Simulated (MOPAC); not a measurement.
# PM6-D3H4 run of C4H6 (2-butyne)

What is the vertical ionisation energy of C4H6 (2-butyne) at PM6-D3H4? 

The results are computed with MOPAC 23.2.5.

10 further runs of the same task are left out: 10 set aside as unsound or not needed.

## (1) The system as given

C4H6: 10 atoms, total charge 0, spin state singlet. SMILES: `CC#CC`. The shape was relaxed beforehand at PM6-D3H4.

Bond lengths: C1–C2 1.435 Å, C2–C3 1.207 Å, C3–C4 1.435 Å, C1–H5 1.120 Å, C1–H6 1.120 Å, C1–H7 1.120 Å, C4–H8 1.120 Å, C4–H9 1.120 Å, C4–H10 1.120 Å. Some angles: C1–C2–C3 180.0°, C2–C3–C4 180.0°, C2–C1–H5 110.0°, C2–C1–H6 110.0°, C2–C1–H7 110.0°, C3–C4–H8 110.0°, C3–C4–H9 110.0°, C3–C4–H10 110.0°, H5–C1–H6 108.9°, H5–C1–H7 109.0°.

## (2) Vibrational wavenumbers at PM6-D3H4

Contents of c4h6.mop:

```
pm6-d3h4 thermo(200,600,200) singlet force aux(precision=6) threads=1
PM6-D3H4 frequencies
CC#CC
C     -0.980309 +1     1.199066 +1    -1.302665 +1
C     -0.280338 +1     0.348259 +1    -0.383340 +1
C      0.308265 +1    -0.367800 +1     0.390315 +1
C      1.007195 +1    -1.219155 +1     1.309918 +1
H     -1.553832 +1     0.578602 +1    -2.037443 +1
H     -1.695284 +1     1.857253 +1    -0.746361 +1
H     -0.252002 +1     1.841911 +1    -1.859566 +1
H      2.108588 +1    -1.172048 +1     1.113617 +1
H      0.810690 +1    -0.889190 +1     2.361749 +1
H      0.661167 +1    -2.277353 +1     1.190006 +1
```

The run is started by

```
$ mopac c4h6.mop
```

c4h6.out, cut to the lines that bear on the results:

```text
MOPAC v23.2.5
PM6-D3H4 CALCULATION RESULTS
[...]
           Empirical Formula: C4 H6  =    10 atoms
      MOLECULAR POINT GROUP   :   D3
[...]
 DIPOLE           X         Y         Z       TOTAL
 POINT-CHG.    -0.000     0.002     0.000     0.002
 HYBRID        -0.000    -0.000    -0.000     0.000
 SUM           -0.000     0.002     0.000     0.002
          GRADIENT NORM =   0.04578
[...]
          ZERO POINT ENERGY      49.362 KCAL/MOL
[...]
 FREQUENCY            61.70         C  1 -- H  5         +16.7% (664.4%)      0.0%
[...]
 FREQUENCY           227.88         C  3 -- C  4         +17.0% (182.8%)      0.0%
[...]
 FREQUENCY          2660.38         C  4 -- H  8         +30.3% ( 57.1%)     99.3%
[...]
 FREQUENCY          2660.86         C  1 -- H  7         +32.5% ( 59.1%)     99.6%
[...]
 FREQUENCY          2837.72         C  4 -- H 10         +16.6% ( 38.4%)     97.4%
[...]
 FREQUENCY          2845.67         C  1 -- H  7         +16.3% ( 38.0%)     97.7%
[...]
   TEMP. (K)   PARTITION FUNCTION   H.O.F.    ENTHALPY  HEAT CAPACITY ENTROPY
                                   KCAL/MOL   CAL/MOLE    CAL/K/MOL  CAL/K/MOL
 298.00  VIB.     0.1259D+02                  1711.0993    11.3814    10.7751
         ROT.     0.4853D+04                   888.2803     2.9808    19.8467
         INT.     0.6108D+05                  2599.3796    14.3622    30.6218
         TRA.     0.3846D+27                  1480.4672     4.9680    37.8841
         TOT.                       44.668    4079.8467    19.3302    68.5058
 200.00  VIB.     0.4842D+01                   779.6204     7.7427     7.0327
         ROT.     0.2668D+04                   596.1613     2.9808    18.6580
[...]
           FORCE CONSTANT IN CARTESIAN COORDINATES (Millidynes/A)
    ATOM   CHEMICAL       X               Y               Z
   NUMBER   SYMBOL  FORCE CONSTANT  FORCE CONSTANT  FORCE CONSTANT
      1       C        8.676461        5.905584        5.905583
      2       C       25.382855        1.325938        1.325934
      3       C       25.382855        1.325938        1.325934
      4       C        8.676461        5.905584        5.905583
      5       H        1.152084        1.440651        2.857936
      6       H        1.151970        1.308621        2.990081
      7       H        1.150653        3.699381        0.600636
      8       H        1.152458        3.567032        0.731181
      9       H        1.151325        0.897635        3.401711
     10       H        1.150924        1.983986        2.315761
[...]
 * JOB ENDED NORMALLY *
[...]
```

Wall time 0.1 s (1 thread of AMD EPYC 9R14 (Zen 4), shared host).

## (3) The doublet cation: a single-point energy at PM6-D3H4

Contents of input.mop:

```
DISP 1SCF CHARGE=1 PM6-D3H4 AUX(PRECISION=6) T=10M THREADS=1


C     -0.980309 +1     1.199066 +1    -1.302665 +1
C     -0.280338 +1     0.348259 +1    -0.383340 +1
C      0.308265 +1    -0.367800 +1     0.390315 +1
C      1.007195 +1    -1.219155 +1     1.309918 +1
H     -1.553832 +1     0.578602 +1    -2.037443 +1
H     -1.695284 +1     1.857253 +1    -0.746361 +1
H     -0.252002 +1     1.841911 +1    -1.859566 +1
H      2.108588 +1    -1.172048 +1     1.113617 +1
H      0.810690 +1    -0.889190 +1     2.361749 +1
H      0.661167 +1    -2.277353 +1     1.190006 +1
```

The run is started by

```
$ mopac input.mop
```

input.out, cut to the lines that bear on the results:

```text
MOPAC v23.2.5
PM6-D3H4 CALCULATION RESULTS
[...]
           Empirical Formula: C4 H6  =    10 atoms
      MOLECULAR POINT GROUP   :   D3
[...]
     SCF FIELD WAS ACHIEVED
[...]
     *    WARNING - An energy term is incorrect or missing!
     *    FINAL HEAT OF FORMATION     =    266.79970 KCAL/MOL
     *    SUM OF CONTRIBUTIONS TO HoF =    254.79970 KCAL/MOL
     *                     DIFFERENCE =     12.00000 KCAL/MOL
          TOTAL ENERGY            =       -560.81427 EV
          ELECTRONIC ENERGY       =      -1846.43126 EV
          CORE-CORE REPULSION     =       1285.61699 EV
          COSMO AREA              =        107.99 SQUARE ANGSTROMS
          COSMO VOLUME            =         87.93 CUBIC ANGSTROMS
          IONIZATION POTENTIAL    =         16.527199 EV
          ALPHA SOMO LUMO (EV)    =        -16.728 -5.622
          BETA  SOMO LUMO (EV)    =        -16.527 -9.250
          NO. OF ALPHA ELECTRONS  =         11
          NO. OF BETA  ELECTRONS  =         10
[...]
              NET ATOMIC CHARGES AND DIPOLE CONTRIBUTIONS
  ATOM NO.   TYPE          CHARGE      No. of ELECS.   s-Pop       p-Pop
    1          C          -0.449335        4.4493     1.09168     3.35765
    2          C           0.195347        3.8047     1.15129     2.65336
    3          C           0.195334        3.8047     1.15130     2.65337
    4          C          -0.449320        4.4493     1.09169     3.35763
    5          H           0.261294        0.7387     0.73871
    6          H           0.256875        0.7431     0.74313
    7          H           0.235821        0.7642     0.76418
    8          H           0.235960        0.7640     0.76404
    9          H           0.261856        0.7381     0.73814
   10          H           0.256168        0.7438     0.74383
 DIPOLE           X         Y         Z       TOTAL
 POINT-CHG.    -0.202    -0.072     0.086     0.231
 HYBRID        -0.012    -0.004     0.005     0.014
 SUM           -0.214    -0.076     0.092     0.245
[...]
                    (S**2)  =    0.752733
[...]
 * JOB ENDED NORMALLY *
[...]
```

Run time: 0.04 s. Hardware: 1 thread of AMD EPYC 9R14 (Zen 4), shared host.

## (4) Summary of results

Level: PM6-D3H4.

| quantity | value |
| --- | --- |
| run 2, PM6-D3H4: heat of formation | 44.7 kcal/mol |
| doublet cation: total energy | -20.60954 Eh |
| doublet cation: HOMO energy (over α and β) | -16.53 eV |
| doublet cation: LUMO energy (over α and β) | -9.25 eV |
| doublet cation: dispersion energy | -2.17 kJ/mol |
| doublet cation: heat of formation | 266.8 kcal/mol |
| doublet cation: ⟨S²⟩ | 0.753 |
| vertical ionisation energy (to the doublet cation) | 9.633 eV |

What this shows: The vertical ionisation energy comes to 9.63 eV (222 kcal/mol).
